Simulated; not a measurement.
Reaction: C2H7B (SMILES B(C)C) → CH4B (SMILES [BH]C, doublet) + CH3 (SMILES [CH3], doublet) (the B-C bond breaks)
Each species at its own B3LYP-D3(BJ)/def2-TZVP minimum.

Property: bond dissociation energy (electronic), in kJ/mol. Open shells are spin-unrestricted; no spin-orbit coupling. CBS(X,Y): correlation extrapolated as X^-3, Hartree-Fock from the larger set. A bracket is a step between two methods taken in the basis named. Functionals run without relativity, which enters their misses. Double hybrids freeze cores in their MP2 part. '+ core + X2C': CCSD(T) terms for core correlation (cc-pwCVTZ) and scalar relativity (cc-pVTZ-DK).

CCSD(T)/CBS(cc-pVTZ,cc-pVQZ) + [CCSDT(Q) - CCSD(T)]/cc-pVDZ + core + X2C gives 458.5 kJ/mol.

**Question.** How far off this value is PBE/def2-TZVPD, in which direction, and which of these levels come nearer: r2SCAN/def2-TZVPD, PBE0/def2-TZVPD, wB97M-V/def2-TZVPD, B2PLYP/def2-TZVPD, CCSD(T)/CBS(cc-pVTZ,cc-pVQZ) + core + X2C?

**Answer.** PBE gives 447.6 kJ/mol, 10.9 kJ/mol below it. Differences of the others: r2SCAN/def2-TZVPD -32.4; PBE0/def2-TZVPD -14.1; wB97M-V/def2-TZVPD 6.6; B2PLYP/def2-TZVPD -15.2; CCSD(T)/CBS(cc-pVTZ,cc-pVQZ) + core + X2C 0.0 kJ/mol. Nearer than PBE: wB97M-V/def2-TZVPD, CCSD(T)/CBS(cc-pVTZ,cc-pVQZ) + core + X2C.
